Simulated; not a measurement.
Job for the program: R-CCSD(T)/aug-cc-pV(D+d)Z on SO2 (SMILES O=S=O). Files ending in .json are basis or fitting sets from the Basis Set Exchange.

Input:
```yaml
crystal:
  periodic: [false, false, false]
  atoms:
    - {symbol: O, position_ang: [-0.22253875, 0.94552818, 3.55411665]}
    - {symbol: S, position_ang: [0.63944537, -0.14474379, 3.16197660]}
    - {symbol: O, position_ang: [0.12809542, -1.48524251, 3.32621165]}
basis:
  gaussian:
    orbitals: aug-cc-pV_D+d_Z.json
magnetization: {spin_polarized: false}
correlation: {method: ccsd_t, electrons: outside_noble_gas}
scf: {lower_state_search: off}
```

The head of its log:

```
WARN dft: RAYON_NUM_THREADS=2 ignored (pool sized by the plan → 2); use --threads N
Functional definition: HF
these checks for a lower state are left out or cut short: stability, starts, cluster_reference, orbital_swaps, neighbouring_geometries, increment
integrals: 0.06 GiB planned
749 factors; integrals over basis functions are off by at most 4.4e-4 eV
mean field: 0.14 GiB planned
mean field evaluation 1: about -14887.1444 eV, gradient 4.5e1 eV
mean field evaluation 2: about -14887.1452 eV, gradient 4.5e1 eV
mean field evaluation 4: about -14890.9954 eV, gradient 2.8e0 eV
mean field evaluation 8: about -14891.0235 eV, gradient 3.1e-4 eV
mean field -14891.02352727 eV, -547.2350211288 hartree, gradient 1.0e-6 eV, S^2 0.000000; 0 other end points of the search recorded, 0 dependent functions left out
7 core orbitals not correlated
reference -14891.02352727 eV, -547.2350211288 hartree; 9, 9 occupied and 62, 62 virtual orbitals, 749 factors
```

**Question.** What total energy does the run end on?

**Answer.** -547.8136 hartree (reference determinant -547.2350, T1 diagnostic 0.022).
